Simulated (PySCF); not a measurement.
Compound: C5H7F.
Cartesian coordinates in Å at the PBE0-D3(BJ)/def2-SVP level; atoms count from 1:
```
atom  x, y, z in Å
F1     1.121    1.793   -0.654
C2     0.991    0.792    0.276
C3     1.096   -0.651   -0.266
C4    -0.296   -0.919    0.295
C5    -1.270    0.015   -0.336
C6    -0.410    0.525    0.777
H7     1.704    0.993    1.091
H8     1.902   -1.226    0.212
H9     1.196   -0.730   -1.360
H10   -0.606   -1.825    0.820
H11   -1.108    0.373   -1.359
H12   -2.319   -0.135   -0.069
H13   -0.834    0.915    1.706
```

Theory: core-valence-separated Tamm–Dancoff BHandHLYP/aug-pcX-1 (pcseg-1 on H) in PySCF, non-relativistic, gas phase, PBE0-D3(BJ)/def2-SVP geometry. The energies are unshifted.

The lowest roots of each edge with f over 0.003 (five at most, numbered afresh; weaker and dark ones are left out), with transition dipoles (au) in the frame of the coordinates:

```
root  edge  E (eV)       μx       μy       μz
   1     C  285.77   0.0381  -0.0275   0.0069
   2     C  285.88   0.0117  -0.0035   0.0359
   3     C  285.89  -0.0436  -0.0002   0.0233
   4     C  286.04   0.0117   0.0283  -0.0350
   5     C  286.19  -0.0133   0.0712  -0.0023
   6     F  685.75   0.0021   0.0214  -0.0239
   7     F  686.51   0.0027   0.0204  -0.0223
   8     F  686.99   0.0044  -0.0194   0.0102
```

What are the oscillator strengths?

f = (2/3) ΔE |μ|², with ΔE in hartree (27.2114 eV):

| root | ΔE (Eh) | \|μ\|² (au) | f | core hole on |
| --- | --- | --- | --- | --- |
| 1 | 10.5019 | 0.002255 | 0.016 | C3 |
| 2 | 10.5060 | 0.001438 | 0.010 | C5 + C6 |
| 3 | 10.5064 | 0.002444 | 0.017 | C5 + C6 |
| 4 | 10.5118 | 0.002163 | 0.015 | C4 |
| 5 | 10.5174 | 0.005252 | 0.037 | C6 |
| 6 | 25.2008 | 0.001034 | 0.017 | F1 |
| 7 | 25.2287 | 0.000921 | 0.015 | F1 |
| 8 | 25.2465 | 0.000500 | 0.008 | F1 |

Molecules are fixed in this frame and the field points along (1, 1, 0)/√2. What effective strengths 3 f cos²θ do the roots have (θ between field and μ)?

root 1 (C3): 0.001, root 2 (C5 + C6): 0.001, root 3 (C5 + C6): 0.020, root 4 (C4): 0.017, root 5 (C6): 0.035, root 6 (F1): 0.014, root 7 (F1): 0.013, root 8 (F1): 0.006. Root 5 is the strongest. Averaged over all orientations cos²θ is 1/3, which gives f back.

Time: 14 s wall; peak memory 0.92 GiB. Hardware: an Intel Xeon 6975P-C with one thread, shared host with 192 logical CPUs at a one-minute load of 51.
